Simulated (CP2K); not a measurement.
# RM1 run of CH5FN2 (SMILES NC(N)F)

What is the vertical singlet–triplet gap of CH5FN2 at RM1? 

The calculation is run with CP2K 2026.2.

### Step 1. The molecule

CH5FN2: 9 atoms, total charge 0, spin state singlet. As SMILES, `NC(N)F`. The coordinates come from a GFN2-xTB relaxation. This is one conformer, not always the lowest.

Bond lengths: N1–C2 1.426 Å, C2–N3 1.410 Å, C2–F4 1.412 Å, N1–H5 1.011 Å, N1–H6 1.010 Å, C2–H7 1.109 Å, N3–H8 1.012 Å, N3–H9 1.014 Å. Some angles: N1–C2–N3 109.8°, N1–C2–F4 106.1°, N3–C2–F4 112.1°, N1–C2–H7 116.0°, N3–C2–H7 109.5°, F4–C2–H7 103.2°, C2–N1–H5 111.7°, C2–N1–H6 110.5°, C2–N3–H8 111.8°, C2–N3–H9 110.2°.

### Step 2. Energy and gradient at RM1

gas.inp

```
&GLOBAL
    PROJECT_NAME gas
    RUN_TYPE ENERGY_FORCE
    PRINT_LEVEL MEDIUM
&END

&FORCE_EVAL
    METHOD QS
    &DFT
        &QS
            METHOD RM1
            EPS_DEFAULT 1.0E-10
            &SE
                &COULOMB
                    CUTOFF [angstrom] 50
                    RC_RANGE [angstrom] 0
                &END
                &EXCHANGE
                    CUTOFF [angstrom] 50
                    RC_RANGE [angstrom] 0
                &END
            &END
        &END
        &POISSON
            PERIODIC NONE
            POISSON_SOLVER ANALYTIC
        &END
        ! self-consistent field
        &SCF
            SCF_GUESS ATOMIC
            EPS_SCF 1.0E-06
            MAX_SCF 80
            ADDED_MOS 2
            &DIAGONALIZATION
                ALGORITHM STANDARD
            &END
            &MIXING
                METHOD DIRECT_P_MIXING
                ALPHA 0.4
            &END
        &END
        &PRINT
            &MOMENTS
                PERIODIC F
                REFERENCE COM
                MAX_MOMENT 1
            &END
            &MO ON
                ENERGIES T
                OCCUPATION_NUMBERS T
                NDIGITS 6
                &EACH
                    QS_SCF 0
                &END
                ADD_LAST NUMERIC
            &END
            &HIRSHFELD OFF
            &END
        &END
    &END
    ! structure
    &SUBSYS
        &CELL
            ABC 12.5 12.3 12.7
            PERIODIC NONE
        &END
        &COORD
            N     -0.953330     0.537440    -0.570640
            C      0.343560     0.064780    -0.210930
            N      0.296590    -0.529970     1.066820
            F      0.715860    -0.858210    -1.212730
            H     -0.931380     1.077220    -1.425560
            H     -1.351740     1.082890     0.179610
            H      1.160700     0.814640    -0.239940
            H      1.172500    -0.977120     1.304890
            H     -0.452750    -1.211660     1.108480
        &END
        &TOPOLOGY
            &CENTER_COORDINATES
            &END
        &END
    &END
    &PRINT
        &FORCES ON
        &END
    &END
&END
```

Command:

```
$ OMP_NUM_THREADS=1 cp2k.psmp -i gas.inp -o gas.out
```

Output:

```text
CP2K| version string:                                       CP2K version 2026.2
[...]
 GLOBAL| Method name                                                        CP2K
[...]
 GLOBAL| Run type                                                   ENERGY_FORCE
[...]
                             - Atoms:                                          9
[...]
                             - Spherical basis functions:                     21
[...]
 Number of electrons:                                                         26
[...]
     1 P_Mix/Diag. 0.40E+00    0.0     0.71797022       -34.0580158367 -3.41E+01
[...]
    17 DIIS/Diag.  0.11E-06    0.0     0.00000018       -40.5564964604 -2.57E-12
  *** SCF run converged in    17 steps ***
  Core-core repulsion energy [eV]:                           1877.86121655812485
  Core Hamiltonian energy [eV]:                             -1827.41309377046400
  Two-electron integral energy [eV]:                        -2308.09303169720852
  Electronic energy [eV]:                                   -2981.45960961906803
  Total energy [eV]:                                        -1103.59839306094341
  Atomic reference energy [eV]:                              1101.76842312251006
  Heat of formation [kcal/mol]:                               -42.20011263968581
[...]
 SE_DIPOLE| Moment [Debye]         -0.45919427      -1.41481672      -0.81650531
 SE_DIPOLE| Derivative [a.u.]       0.00000000       0.00000000       0.00000000
 ENERGY| Total FORCE_EVAL ( QS ) energy [hartree]            -40.556496460397625
 FORCES| Atomic forces [hartree/bohr]
 FORCES|   Atom     x               y               z               |f|
 FORCES|      1 -2.91551133E-02  2.23253613E-02 -1.07427354E-02   3.82602764E-02
 FORCES|      2  4.06404426E-02 -2.23771518E-02 -6.16304876E-02   7.71407772E-02
 FORCES|      3  4.46946693E-04 -2.79935790E-02  3.51991054E-02   4.49757406E-02
 FORCES|      4 -8.70861580E-03  1.90450826E-02  2.18331361E-02   3.02529502E-02
 FORCES|      5 -5.43886229E-03 -4.10182643E-04 -5.15523006E-03   7.50505628E-03
 FORCES|      6 -1.02931479E-02  2.70894756E-03  1.78066553E-03   1.07915736E-02
 FORCES|      7  1.31127945E-02  1.29919201E-02  7.91718966E-04   1.84759895E-02
 FORCES|      8  3.91074989E-03 -9.10928279E-04  7.15218639E-03   8.20228781E-03
 FORCES|      9 -4.51519445E-03 -5.37946982E-03  1.07716407E-02   1.28590015E-02
 FORCES| Sum    -3.88578059E-16  3.33066907E-16  4.16333634E-17
 FORCES| Total atomic force                                       5.13478149E-16
[...]
```

Wall time 1.1 s (1 thread of Intel Xeon Platinum 8488C (Sapphire Rapids), shared host); peak memory 0.19 GiB.

### Step 3. The triplet

gas.inp

```
&GLOBAL
 PROJECT_NAME gas
 RUN_TYPE ENERGY_FORCE
 PRINT_LEVEL MEDIUM
&END GLOBAL

&FORCE_EVAL
 METHOD QUICKSTEP
 &DFT
  MULTIPLICITY 3
  SPIN_POLARIZED T
  ! Quickstep
  &QS
   METHOD RM1
   EPS_DEFAULT 1.0E-10
   &SE
    &COULOMB
     CUTOFF [angstrom] 50
     RC_RANGE [angstrom] 0
    &END COULOMB
    &EXCHANGE
     CUTOFF [angstrom] 50
     RC_RANGE [angstrom] 0
    &END EXCHANGE
   &END SE
  &END QS
  &POISSON
   PERIODIC NONE
   POISSON_SOLVER ANALYTIC
  &END POISSON
  ! SCF settings
  &SCF
   SCF_GUESS ATOMIC
   EPS_SCF 1.0E-06
   MAX_SCF 80
   &DIAGONALIZATION
    ALGORITHM STANDARD
   &END DIAGONALIZATION
   &MIXING
    METHOD DIRECT_P_MIXING
    ALPHA 0.4
   &END MIXING
  &END SCF
  &PRINT
   &MOMENTS
    PERIODIC F
    REFERENCE COM
    MAX_MOMENT 1
   &END MOMENTS
   &MO ON
    ENERGIES T
    OCCUPATION_NUMBERS T
    NDIGITS 6
    &EACH
     QS_SCF 0
    &END EACH
    ADD_LAST NUMERIC
   &END MO
   &HIRSHFELD OFF
   &END HIRSHFELD
  &END PRINT
 &END DFT
 ! structure
 &SUBSYS
  &CELL
   ABC 12.5 12.3 12.7
   PERIODIC NONE
  &END CELL
  &COORD
   N     -0.953330     0.537440    -0.570640
   C      0.343560     0.064780    -0.210930
   N      0.296590    -0.529970     1.066820
   F      0.715860    -0.858210    -1.212730
   H     -0.931380     1.077220    -1.425560
   H     -1.351740     1.082890     0.179610
   H      1.160700     0.814640    -0.239940
   H      1.172500    -0.977120     1.304890
   H     -0.452750    -1.211660     1.108480
  &END COORD
  &TOPOLOGY
   &CENTER_COORDINATES
   &END CENTER_COORDINATES
  &END TOPOLOGY
 &END SUBSYS
 &PRINT
  &FORCES ON
  &END FORCES
 &END PRINT
&END FORCE_EVAL
```

Command:

```
$ OMP_NUM_THREADS=1 cp2k.psmp gas.inp > gas.out
```

Output:

```text
CP2K| version string:                                       CP2K version 2026.2
[...]
 GLOBAL| Method name                                                        CP2K
[...]
 GLOBAL| Run type                                                   ENERGY_FORCE
[...]
                             - Atoms:                                          9
[...]
                             - Spherical basis functions:                     21
[...]
 Number of electrons:                                                         14
[...]
     1 P_Mix/Diag. 0.40E+00    0.0     0.36056928       -34.0580158367 -3.41E+01
[...]
    24 DIIS/Diag.  0.15E-06    0.0     0.00000098       -40.4285370291 -7.52E-12
  *** SCF run converged in    24 steps ***
  Core-core repulsion energy [eV]:                           1877.86121655812485
  Core Hamiltonian energy [eV]:                             -1810.31101600155989
  Two-electron integral energy [eV]:                        -2335.33328083061588
  Electronic energy [eV]:                                   -2977.97765641686738
  Total energy [eV]:                                        -1100.11643985874298
  Atomic reference energy [eV]:                              1101.76842312251006
  Heat of formation [kcal/mol]:                                38.09564208991041
[...]
 SE_DIPOLE| Moment [Debye]          0.87810659      -0.92939730      -0.35996642
 SE_DIPOLE| Derivative [a.u.]       0.00000000       0.00000000       0.00000000
 ENERGY| Total FORCE_EVAL ( QS ) energy [hartree]            -40.428537029133032
 FORCES| Atomic forces [hartree/bohr]
 FORCES|   Atom     x               y               z               |f|
 FORCES|      1  2.83504299E-03  9.90468956E-02 -6.34896752E-03   9.92906561E-02
 FORCES|      2  5.32339136E-02 -7.89363746E-02 -4.90196348E-02   1.07087466E-01
 FORCES|      3  1.01002309E-02 -2.70645335E-02  3.62357303E-02   4.63414695E-02
 FORCES|      4  2.61296356E-03  1.41349068E-02  2.14224558E-02   2.57981546E-02
 FORCES|      5 -3.17721361E-02 -9.21467474E-03 -3.81813751E-02   5.05192663E-02
 FORCES|      6 -4.48858217E-02 -5.59046604E-03  1.67950405E-02   4.82500123E-02
 FORCES|      7  5.11173980E-03  1.72615848E-02 -6.01242288E-04   1.80125980E-02
 FORCES|      8  3.88572121E-03 -2.96235749E-03  9.87838626E-03   1.10207489E-02
 FORCES|      9 -1.12165423E-03 -6.67498081E-03  9.81960682E-03   1.19263639E-02
 FORCES| Sum    -3.88578059E-16  8.32667268E-16 -1.09981468E-15
 FORCES| Total atomic force                                       1.43315039E-15
[...]
```

It took 1.1 s on 1 thread of Intel Xeon Platinum 8488C (Sapphire Rapids), shared host; peak memory 0.19 GiB.

### Step 4. Results

At RM1:

| quantity | value |
| --- | --- |
| singlet: total energy | -40.55650 Eh |
| singlet: dipole moment | 1.70 D |
| singlet: HOMO energy | -10.19 eV |
| singlet: LUMO energy | 2.37 eV |
| singlet: HOMO–LUMO gap | 12.56 eV |
| singlet: heat of formation at this unrelaxed shape | -42.2 kcal/mol |
| singlet: largest force on an atom | 3.967 eV/Å |
| triplet: total energy | -40.42854 Eh |
| triplet: dipole moment | 1.33 D |
| triplet: HOMO energy (highest over α and β) | -6.55 eV |
| triplet: heat of formation at this unrelaxed shape | 38.1 kcal/mol |
| triplet: largest force on an atom | 5.507 eV/Å |
| vertical energy of the triplet above the singlet | 3.482 eV |

What this shows: At this shape the triplet lies 3.48 eV (336 kJ/mol) above the singlet. The largest force (singlet) is 3.97 eV/Å: the shape isn't a stationary point for this species at this level.
